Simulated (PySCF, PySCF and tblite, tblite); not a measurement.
**1,3-bis(methylene)cyclobutane (C6H8): a scan of ring puckering**

How do energy and shieldings of 1,3-bis(methylene)cyclobutane (C6H8) (`C=C1CC(=C)C1`) change along ring puckering?

Computed with tblite 0.8.0 (tight binding) and PySCF 2.14.0 (DFT, with response routines of our own); each step states its level. Atoms count from 0 throughout.

### 1 The molecule as given

14 atoms, charge 0, multiplicity 1; geometry from: force field or distance geometry start.

Bonds of the start (Å): C0–C1 1.32, C0–H6 1.08, C0–H7 1.09, C1–C2 1.52, C1–C5 1.53, C2–C3 1.51, C2–H8 1.10, C2–H9 1.10, C3–C4 1.34, C3–C5 1.54, C4–H10 1.09, C4–H11 1.08, C5–H12 1.09, C5–H13 1.10.

### 2 GFN2-xTB relaxation, start minimum

Job settings and geometry (Å):

```
{"job": {"xc": "GFN2-xTB", "basis": "xTB", "kind": "relax"}, "charge": 0, "multiplicity": 1}
C     -2.364900    -0.095500    -0.081500
C     -1.043300    -0.036100    -0.046000
C     -0.005500     0.908500    -0.641100
C      1.036700     0.047800     0.024200
C      2.371500     0.090600     0.084500
C      0.008700    -0.913200     0.638300
H     -2.910700    -0.874600     0.435300
H     -2.928900     0.654300    -0.632600
H      0.026000     0.928300    -1.738500
H     -0.070900     1.947900    -0.289100
H      2.907400     0.875600    -0.444300
H      2.930400    -0.653100     0.635100
H      0.060700    -1.948100     0.300000
H     -0.017700    -0.932700     1.733500
```

The run is started by

```console
$ OMP_NUM_THREADS=1 python ens_run.py task.json out
```

The driver reads the study from task.json and runs its stages one after another.

Output:

```text
step      E/eV     max force
  0    -458.38567    1.312
  1    -458.41728    1.213
  2    -458.43656    0.351
  3    -458.44518    0.241
  4    -458.44877    0.152
  5    -458.44994    0.157
  6    -458.45139    0.119
  7    -458.45273    0.093
  8    -458.45291    0.034
  9    -458.45297    0.018
 10    -458.45300    0.013
 11    -458.45302    0.009
 12    -458.45303    0.009
 13    -458.45304    0.006
 14    -458.45304    0.005
 15    -458.45305    0.005
 16    -458.45305    0.004
 17    -458.45305    0.003
```

The energy fell by 0.067 eV, and the atoms moved 0.02 Å (root mean square).

### 3 Relaxed scan, ring puckering

Job settings and geometry (Å):

```
{"job": {"xc": "GFN2-xTB", "basis": "xTB", "coordinate": [["t", [1, 2, 3, 5], 1]], "kind": "drive"}, "charge": 0, "multiplicity": 1}
C     -2.358364    -0.090312    -0.081503
C     -1.044743    -0.040507    -0.037473
C     -0.012909     0.889709    -0.628776
C      1.044726     0.039634     0.033385
C      2.358317     0.090060     0.077876
C      0.012839    -0.890106     0.625417
H     -2.913344    -0.861217     0.426891
H     -2.934480     0.638059    -0.627684
H      0.023435     0.904727    -1.718992
H     -0.064596     1.920087    -0.274147
H      2.912928     0.861080    -0.430766
H      2.934673    -0.637649     0.624697
H      0.064553    -1.921327     0.273221
H     -0.023713    -0.902711     1.715688
```

Output:

```text
point  coordinate     E/eV
  0      0.000     -458.45300
  1      7.600     -458.44175
  2     15.000     -458.40335
  3     22.100     -458.32729
  4     28.900     -458.20136
  5     35.500     -458.01362
```

The highest point is number 5, 10.1 kcal/mol above the first.

### 4 Relaxed scan, ring puckering

job is that of step 3.

Output:

```text
point  coordinate     E/eV
  0     -7.600     -458.44173
  1    -15.000     -458.40352
  2    -22.100     -458.32739
  3    -29.000     -458.20094
  4    -35.500     -458.01431
```

The highest point is number 4, 9.9 kcal/mol above the first.

### 5 Shieldings, coordinate held at -35.5: BHandHLYP/pcSseg-1

Job settings and geometry (Å):

```
{"job": {"kind": "nmr", "xc": "BHandHLYP", "basis": "pcSseg-1", "every": 1, "pop": false}, "charge": 0, "multiplicity": 1}
C     -2.012224    -0.430965    -0.595420
C     -0.975008     0.043326     0.056757
C     -0.039738     1.210749    -0.120123
C      0.957850     0.108079     0.141133
C      2.072730    -0.276840    -0.441460
C     -0.004258    -0.528756     1.104229
H     -2.447429    -1.384529    -0.349533
H     -2.465848     0.116075    -1.404820
H     -0.018097     1.719170    -1.083923
H     -0.100874     1.934173     0.688621
H      2.533429     0.307674    -1.220090
H      2.565852    -1.194432    -0.167745
H      0.030062    -1.607765     1.245160
H     -0.068400    -0.017611     2.060252
```

Output:

```text
coarse grid: 11480 points
cycle   1  E = -233.1066631113  dE =  1.160e+00  |g| = 3.233e-01  |ddm| = 3.391e+00
cycle   2  E = -233.1279997738  dE = -2.134e-02  |g| = 2.214e-01  |ddm| = 5.317e-01
cycle   3  E = -233.1387421126  dE = -1.074e-02  |g| = 7.100e-02  |ddm| = 2.174e-01
cycle   4  E = -233.1397536951  dE = -1.012e-03  |g| = 3.641e-02  |ddm| = 9.112e-02
cycle   5  E = -233.1400883789  dE = -3.347e-04  |g| = 2.822e-03  |ddm| = 3.356e-02
cycle   6  E = -233.1400903577  dE = -1.979e-06  |g| = 1.162e-03  |ddm| = 4.189e-03
final grid: 110224 points
cycle   7  E = -233.1749366054  dE = -1.900e-05  |g| = 3.266e-03  |ddm| = 1.949e-02
cycle   8  E = -233.1749370418  dE = -4.364e-07  |g| = 3.110e-03  |ddm| = 6.293e-03
cycle   9  E = -233.1749394322  dE = -2.390e-06  |g| = 5.943e-04  |ddm| = 3.138e-03
cycle  10  E = -233.1749395123  dE = -8.014e-08  |g| = 1.308e-04  |ddm| = 5.552e-04
cycle  11  E = -233.1749395168  dE = -4.439e-09  |g| = 2.798e-05  |ddm| = 1.413e-04
cycle  12  E = -233.1749395170  dE = -1.963e-10  |g| = 4.947e-06  |ddm| = 2.796e-05
converged SCF energy = -233.1749395170

GIAO shielding tensors (ppm)
atom      isotropic    diamagn.    paramagn.     s11        s22        s33       span
  0 C       84.221     253.530    -169.309    -17.642    104.560    165.744    183.385
  1 C       38.987     262.157    -223.170    -81.006     37.755    160.213    241.219
  2 C      140.919     248.990    -108.071    124.775    145.414    152.568     27.793
  3 C       40.220     261.819    -221.599    -81.643     39.577    162.727    244.370
  4 C       84.173     253.399    -169.225    -17.596    104.727    165.390    182.986
  5 C      139.720     249.068    -109.349    122.812    144.805    151.542     28.730
  6 H       26.968      30.645      -3.677     24.441     25.220     31.243      6.802
  7 H       26.963      30.588      -3.625     24.402     25.285     31.201      6.799
  8 H       29.258      32.016      -2.758     26.210     27.122     34.442      8.232
  9 H       29.023      30.121      -1.098     26.041     27.953     33.074      7.034
 10 H       26.990      30.629      -3.639     24.435     25.272     31.263      6.828
 11 H       26.994      30.595      -3.601     24.427     25.313     31.241      6.814
 12 H       29.259      32.044      -2.785     26.230     27.129     34.419      8.188
 13 H       29.028      30.165      -1.137     26.113     27.954     33.017      6.904
```

It took 11 s on 1 thread of Arm Neoverse V1, shared host; peak memory 0.64 GiB.

Key values: HOMO -7.80 eV, LUMO 0.75 eV; dipole 0.28 D.

### 6 Shieldings, coordinate held at -7.6: BHandHLYP/pcSseg-1

Job settings and geometry (Å):

```
{"job": {"kind": "nmr", "xc": "BHandHLYP", "basis": "pcSseg-1", "every": 1, "pop": false}, "charge": 0, "multiplicity": 1}
C     -2.336068    -0.167840    -0.198011
C     -1.041474    -0.022988    -0.016570
C     -0.015695     0.962359    -0.523487
C      1.043295     0.055134     0.055572
C      2.354668     0.010434    -0.034768
C      0.008149    -0.815939     0.726163
H     -2.883500    -0.981369     0.248623
H     -2.903772     0.518582    -0.804255
H      0.016197     1.113309    -1.602903
H     -0.069901     1.940534    -0.043296
H      2.908483     0.740078    -0.602184
H      2.929963    -0.759888     0.451534
H      0.056086    -1.881768     0.500737
H     -0.032663    -0.694517     1.809768
```

Output:

```text
coarse grid: 11480 points
cycle   1  E = -233.1241984229  dE =  1.094e+00  |g| = 3.217e-01  |ddm| = 3.470e+00
cycle   2  E = -233.1471067931  dE = -2.291e-02  |g| = 2.035e-01  |ddm| = 5.228e-01
cycle   3  E = -233.1565929867  dE = -9.486e-03  |g| = 6.015e-02  |ddm| = 1.962e-01
cycle   4  E = -233.1572380061  dE = -6.450e-04  |g| = 3.654e-02  |ddm| = 8.047e-02
cycle   5  E = -233.1575748282  dE = -3.368e-04  |g| = 2.366e-03  |ddm| = 3.236e-02
cycle   6  E = -233.1575762229  dE = -1.395e-06  |g| = 9.782e-04  |ddm| = 3.369e-03
final grid: 110224 points
cycle   7  E = -233.1920693548  dE = -1.592e-05  |g| = 2.995e-03  |ddm| = 1.562e-02
cycle   8  E = -233.1920698512  dE = -4.964e-07  |g| = 2.741e-03  |ddm| = 5.731e-03
cycle   9  E = -233.1920717378  dE = -1.887e-06  |g| = 5.573e-04  |ddm| = 2.777e-03
cycle  10  E = -233.1920718104  dE = -7.263e-08  |g| = 1.190e-04  |ddm| = 5.071e-04
cycle  11  E = -233.1920718140  dE = -3.593e-09  |g| = 1.817e-05  |ddm| = 1.323e-04
cycle  12  E = -233.1920718141  dE = -8.140e-11  |g| = 4.349e-06  |ddm| = 1.739e-05
converged SCF energy = -233.1920718141

GIAO shielding tensors (ppm)
atom      isotropic    diamagn.    paramagn.     s11        s22        s33       span
  0 C       71.982     252.875    -180.893    -45.203     98.398    162.752    207.955
  1 C       32.855     261.692    -228.837    -86.743     28.911    156.395    243.138
  2 C      146.068     246.952    -100.884    130.963    146.343    160.898     29.935
  3 C       32.850     261.718    -228.868    -86.814     28.929    156.436    243.250
  4 C       71.981     252.870    -180.889    -45.259     98.467    162.736    207.995
  5 C      146.017     246.925    -100.908    130.914    146.421    160.716     29.802
  6 H       26.621      30.119      -3.498     23.494     25.643     30.727      7.232
  7 H       26.622      30.114      -3.492     23.495     25.644     30.727      7.232
  8 H       28.646      30.558      -1.912     25.232     27.872     32.835      7.603
  9 H       28.483      29.996      -1.513     25.455     27.517     32.478      7.023
 10 H       26.620      30.111      -3.491     23.489     25.642     30.729      7.239
 11 H       26.623      30.117      -3.494     23.489     25.647     30.733      7.244
 12 H       28.642      30.547      -1.906     25.226     27.868     32.831      7.605
 13 H       28.479      29.984      -1.505     25.449     27.514     32.474      7.026
```

Wall time 10 s (1 thread of Arm Neoverse V1, shared host); peak memory 0.77 GiB.

In short: HOMO -7.91 eV, LUMO 0.80 eV; dipole 0.10 D.

### 7 Shieldings, coordinate held at 22.1: BHandHLYP/pcSseg-1

Job settings and geometry (Å):

```
{"job": {"kind": "nmr", "xc": "BHandHLYP", "basis": "pcSseg-1", "every": 1, "pop": false}, "charge": 0, "multiplicity": 1}
C     -2.260638     0.145359     0.241112
C     -1.014694    -0.083431    -0.107371
C      0.009478     0.661387    -0.929823
C      1.023990    -0.009273    -0.034182
C      2.220830     0.315505     0.401153
C      0.035131    -1.096145     0.310704
H     -2.785925    -0.502601     0.922991
H     -2.804925     0.995433    -0.135571
H      0.058544     0.302199    -1.958011
H     -0.032297     1.750684    -0.932059
H      2.723737     1.205252     0.060823
H      2.745766    -0.291509     1.119781
H      0.090019    -1.943147    -0.372896
H      0.013077    -1.461237     1.337135
```

Output:

```text
coarse grid: 11480 points
cycle   1  E = -233.1213707058  dE =  1.112e+00  |g| = 3.215e-01  |ddm| = 3.403e+00
cycle   2  E = -233.1436723622  dE = -2.230e-02  |g| = 2.094e-01  |ddm| = 5.241e-01
cycle   3  E = -233.1535332122  dE = -9.861e-03  |g| = 6.470e-02  |ddm| = 2.141e-01
cycle   4  E = -233.1543173826  dE = -7.842e-04  |g| = 3.691e-02  |ddm| = 8.445e-02
cycle   5  E = -233.1546610564  dE = -3.437e-04  |g| = 2.536e-03  |ddm| = 3.373e-02
cycle   6  E = -233.1546626504  dE = -1.594e-06  |g| = 1.046e-03  |ddm| = 3.800e-03
final grid: 110224 points
cycle   7  E = -233.1888079188  dE = -1.654e-05  |g| = 3.097e-03  |ddm| = 1.834e-02
cycle   8  E = -233.1888082916  dE = -3.727e-07  |g| = 2.958e-03  |ddm| = 6.048e-03
cycle   9  E = -233.1888104692  dE = -2.178e-06  |g| = 5.730e-04  |ddm| = 2.971e-03
cycle  10  E = -233.1888105459  dE = -7.670e-08  |g| = 1.213e-04  |ddm| = 5.176e-04
cycle  11  E = -233.1888105496  dE = -3.661e-09  |g| = 2.269e-05  |ddm| = 1.507e-04
cycle  12  E = -233.1888105497  dE = -1.218e-10  |g| = 4.016e-06  |ddm| = 2.274e-05
converged SCF energy = -233.1888105497

GIAO shielding tensors (ppm)
atom      isotropic    diamagn.    paramagn.     s11        s22        s33       span
  0 C       77.396     252.565    -175.169    -33.809    101.996    164.001    197.810
  1 C       34.639     262.679    -228.040    -84.395     31.473    156.838    241.234
  2 C      143.579     247.023    -103.444    126.847    149.579    154.313     27.465
  3 C       34.901     262.606    -227.705    -84.653     31.996    157.359    242.013
  4 C       77.340     252.502    -175.162    -33.872    101.919    163.973    197.845
  5 C      143.290     247.044    -103.754    126.449    149.279    154.142     27.693
  6 H       26.753      30.254      -3.501     23.882     25.469     30.907      7.026
  7 H       26.758      30.241      -3.483     23.872     25.487     30.914      7.042
  8 H       28.620      29.788      -1.167     26.439     26.852     32.570      6.131
  9 H       28.971      31.293      -2.322     25.570     27.737     33.606      8.035
 10 H       26.765      30.246      -3.482     23.882     25.487     30.925      7.044
 11 H       26.763      30.244      -3.481     23.877     25.498     30.914      7.036
 12 H       28.633      29.809      -1.176     26.458     26.870     32.570      6.111
 13 H       28.977      31.313      -2.335     25.587     27.745     33.601      8.014
```

It took 11 s on 1 thread of Arm Neoverse V1, shared host; peak memory 0.75 GiB.

This run: HOMO -8.19 eV, LUMO 0.85 eV; dipole 0.23 D.

### 8 Shieldings, coordinate held at -22.1: BHandHLYP/pcSseg-1

Job settings and geometry (Å):

```
{"job": {"kind": "nmr", "xc": "BHandHLYP", "basis": "pcSseg-1", "every": 1, "pop": false}, "charge": 0, "multiplicity": 1}
C     -2.218843    -0.314801    -0.413610
C     -1.022474     0.009157     0.022291
C     -0.028015     1.093685    -0.316689
C      1.016044     0.084177     0.097669
C      2.262373    -0.144106    -0.251513
C     -0.002906    -0.666370     0.920364
H     -2.721895    -1.205404    -0.075473
H     -2.743119     0.294505    -1.130862
H     -0.003817     1.462837    -1.341950
H     -0.085927     1.940509     0.367670
H      2.787433     0.505291    -0.932160
H      2.807183    -0.994165     0.124212
H      0.037336    -1.755357     0.918792
H     -0.055266    -0.308727     1.948483
```

Output:

```text
coarse grid: 11480 points
cycle   1  E = -233.1214070307  dE =  1.112e+00  |g| = 3.215e-01  |ddm| = 3.402e+00
cycle   2  E = -233.1437093222  dE = -2.230e-02  |g| = 2.094e-01  |ddm| = 5.240e-01
cycle   3  E = -233.1535697305  dE = -9.860e-03  |g| = 6.470e-02  |ddm| = 2.141e-01
cycle   4  E = -233.1543537487  dE = -7.840e-04  |g| = 3.691e-02  |ddm| = 8.445e-02
cycle   5  E = -233.1546974265  dE = -3.437e-04  |g| = 2.537e-03  |ddm| = 3.373e-02
cycle   6  E = -233.1546990212  dE = -1.595e-06  |g| = 1.046e-03  |ddm| = 3.802e-03
final grid: 110224 points
cycle   7  E = -233.1888123311  dE = -1.651e-05  |g| = 3.096e-03  |ddm| = 1.838e-02
cycle   8  E = -233.1888127047  dE = -3.736e-07  |g| = 2.957e-03  |ddm| = 6.038e-03
cycle   9  E = -233.1888148800  dE = -2.175e-06  |g| = 5.728e-04  |ddm| = 2.970e-03
cycle  10  E = -233.1888149567  dE = -7.668e-08  |g| = 1.211e-04  |ddm| = 5.174e-04
cycle  11  E = -233.1888149604  dE = -3.646e-09  |g| = 2.257e-05  |ddm| = 1.502e-04
cycle  12  E = -233.1888149605  dE = -1.202e-10  |g| = 3.975e-06  |ddm| = 2.254e-05
converged SCF energy = -233.1888149605

GIAO shielding tensors (ppm)
atom      isotropic    diamagn.    paramagn.     s11        s22        s33       span
  0 C       77.398     252.551    -175.153    -33.802    101.989    164.007    197.810
  1 C       34.633     262.669    -228.036    -84.429     31.510    156.817    241.246
  2 C      143.632     246.998    -103.365    126.977    149.554    154.367     27.390
  3 C       34.893     262.614    -227.720    -84.673     32.009    157.343    242.016
  4 C       77.317     252.507    -175.190    -33.944    101.950    163.945    197.889
  5 C      143.249     247.041    -103.792    126.349    149.267    154.132     27.783
  6 H       26.755      30.257      -3.502     23.884     25.472     30.909      7.025
  7 H       26.760      30.238      -3.478     23.873     25.491     30.916      7.043
  8 H       28.974      31.286      -2.312     25.575     27.738     33.609      8.033
  9 H       28.621      29.783      -1.162     26.437     26.848     32.577      6.140
 10 H       26.758      30.238      -3.480     23.874     25.485     30.916      7.042
 11 H       26.762      30.242      -3.479     23.872     25.492     30.923      7.051
 12 H       28.977      31.313      -2.336     25.587     27.744     33.599      8.012
 13 H       28.632      29.820      -1.188     26.461     26.872     32.564      6.103
```

Wall time 11 s (1 thread of Arm Neoverse V1, shared host); peak memory 0.77 GiB.

Key values: HOMO -8.19 eV, LUMO 0.85 eV; dipole 0.23 D.

### 9 Shieldings, coordinate held at 7.6: BHandHLYP/pcSseg-1

Job settings and geometry (Å):

```
{"job": {"kind": "nmr", "xc": "BHandHLYP", "basis": "pcSseg-1", "every": 1, "pop": false}, "charge": 0, "multiplicity": 1}
C     -2.349626    -0.006543     0.027188
C     -1.038286    -0.052864    -0.062012
C     -0.002090     0.816938    -0.732643
C      1.045710     0.024116     0.011533
C      2.340267     0.168967     0.193066
C      0.019872    -0.960730     0.519219
H     -2.904881    -0.734299     0.595369
H     -2.923301     0.763848    -0.460721
H      0.040109     0.696908    -1.816458
H     -0.050032     1.883130    -0.508202
H      2.887274     0.981556    -0.255831
H      2.906974    -0.516310     0.801437
H      0.072429    -1.938810     0.038149
H     -0.011193    -1.110162     1.599095
```

Output:

```text
coarse grid: 11480 points
cycle   1  E = -233.1241817300  dE =  1.093e+00  |g| = 3.219e-01  |ddm| = 3.470e+00
cycle   2  E = -233.1470964733  dE = -2.291e-02  |g| = 2.036e-01  |ddm| = 5.232e-01
cycle   3  E = -233.1565966418  dE = -9.500e-03  |g| = 6.016e-02  |ddm| = 1.964e-01
cycle   4  E = -233.1572416769  dE = -6.450e-04  |g| = 3.655e-02  |ddm| = 8.049e-02
cycle   5  E = -233.1575787357  dE = -3.371e-04  |g| = 2.371e-03  |ddm| = 3.237e-02
cycle   6  E = -233.1575801351  dE = -1.399e-06  |g| = 9.807e-04  |ddm| = 3.373e-03
final grid: 110224 points
cycle   7  E = -233.1920692075  dE = -1.591e-05  |g| = 2.993e-03  |ddm| = 1.567e-02
cycle   8  E = -233.1920697022  dE = -4.947e-07  |g| = 2.741e-03  |ddm| = 5.727e-03
cycle   9  E = -233.1920715884  dE = -1.886e-06  |g| = 5.572e-04  |ddm| = 2.776e-03
cycle  10  E = -233.1920716610  dE = -7.259e-08  |g| = 1.190e-04  |ddm| = 5.071e-04
cycle  11  E = -233.1920716646  dE = -3.595e-09  |g| = 1.823e-05  |ddm| = 1.324e-04
cycle  12  E = -233.1920716647  dE = -8.237e-11  |g| = 4.363e-06  |ddm| = 1.744e-05
converged SCF energy = -233.1920716647

GIAO shielding tensors (ppm)
atom      isotropic    diamagn.    paramagn.     s11        s22        s33       span
  0 C       71.937     252.884    -180.948    -45.352     98.444    162.717    208.069
  1 C       32.825     261.695    -228.870    -86.852     29.051    156.276    243.127
  2 C      146.086     246.963    -100.877    131.081    146.309    160.868     29.788
  3 C       32.824     261.708    -228.884    -86.898     29.067    156.303    243.200
  4 C       71.917     252.879    -180.962    -45.394     98.467    162.678    208.072
  5 C      146.049     246.930    -100.881    131.054    146.347    160.745     29.691
  6 H       26.620      30.127      -3.506     23.485     25.645     30.731      7.245
  7 H       26.624      30.120      -3.496     23.487     25.648     30.737      7.250
  8 H       28.480      29.989      -1.508     25.455     27.508     32.478      7.023
  9 H       28.642      30.557      -1.914     25.233     27.864     32.830      7.598
 10 H       26.619      30.111      -3.492     23.482     25.642     30.733      7.251
 11 H       26.620      30.119      -3.499     23.481     25.647     30.733      7.251
 12 H       28.481      29.985      -1.505     25.455     27.510     32.478      7.023
 13 H       28.642      30.553      -1.912     25.232     27.862     32.831      7.598
```

It took 11 s on 1 thread of Arm Neoverse V1, shared host; peak memory 0.76 GiB.

This run: HOMO -7.91 eV, LUMO 0.80 eV; dipole 0.10 D.

[end of part 1 of 4]
